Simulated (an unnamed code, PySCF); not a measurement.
Reaction (SMILES): c1cc[nH]c1 [1H-pyrrole] + 7 [H][H] (H2) -> 4 C (CH4) + N (NH3)
Geometries: B3LYP-D3(BJ)/def2-TZVP minima from the unnamed code.
Geometry of the first species:
```xyz
10

H      0.0211    -0.0014     2.1219
N      0.0111    -0.0008     1.1183
C      0.0095     1.1219     0.3315
C     -0.0029    -1.1224     0.3301
C     -0.0058     0.7114    -0.9796
C     -0.0137    -0.7101    -0.9804
H      0.0192     2.1075     0.7635
H     -0.0040    -2.1085     0.7609
H     -0.0109     1.3576    -1.8413
H     -0.0258    -1.3551    -1.8429
```
Charge 0, spin multiplicity 1.

Property: energy of full hydrogenation (enthalpy at 298 K, with B3LYP-D3(BJ) rigid-rotor harmonic-oscillator terms from PySCF), in kcal/mol. Valence correlation only, unless marked. Spin-orbit coupling is left out. No relativistic terms. CBS(X,Y): correlation extrapolated as X^-3; Hartree-Fock from the larger set. The bracket is a focal-point correction in the basis named.

From measured enthalpies of formation at 298 K: -108.0 kcal/mol (c1cc[nH]c1 25.9, G2/97 table; [H][H] (H2) 0.0, ATcT 1.112; C (CH4) -17.8, ATcT 1.112; N (NH3) -10.9, ATcT 1.112). It holds spin-orbit effects, which the calculations lack, and core correlation, which the frozen-core levels lack. This is an older compilation, not checked against later work.

| level | program | energy of full hydrogenation (kcal/mol) | error against measurement |
|---|---|---|---|
| HF/STO-3G | unnamed code | -168.9 | -60.9 |
| BLYP-D4/def2-TZVPD | unnamed code + dftd4 | -94.7 | 13.3 |
| BLYP/def2-TZVPD | unnamed code | -100.4 | 7.6 |
| r2SCAN-D4/def2-TZVPD | unnamed code + dftd4 | -105.9 | 2.1 |
| PBE0/def2-SVP | unnamed code | -114.6 | -6.6 |
| PBE0-D3(BJ)/def2-TZVPD | unnamed code + dftd3 | -112.6 | -4.6 |
| TPSSh/def2-TZVPD | PySCF | -101.4 | 6.6 |
| B2GP-PLYP-D3(BJ)/def2-TZVPD | unnamed code + dftd3 | -106.0 | 2.0 |
| RI-MP2/cc-pVTZ | unnamed code | -102.9 | 5.1 |
| SCS-MP2/6-31G | unnamed code | -98.9 | 9.1 |
| CCSD/STO-3G | unnamed code | -101.7 | 6.3 |
| CCSD/6-31G | unnamed code | -95.6 | 12.4 |
| CCSD(T)/aug-cc-pVDZ | unnamed code | -113.8 | -5.8 |
| RI-MP2/CBS(cc-pVTZ,cc-pVQZ)+[CCSD(T)-MP2]/cc-pVDZ | unnamed code | -108.8 | -0.8 |
| RI-MP2/CBS(cc-pVTZ,cc-pVQZ)+[CCSD(T)-MP2]/cc-pVTZ | unnamed code | -109.0 | -1.0 |
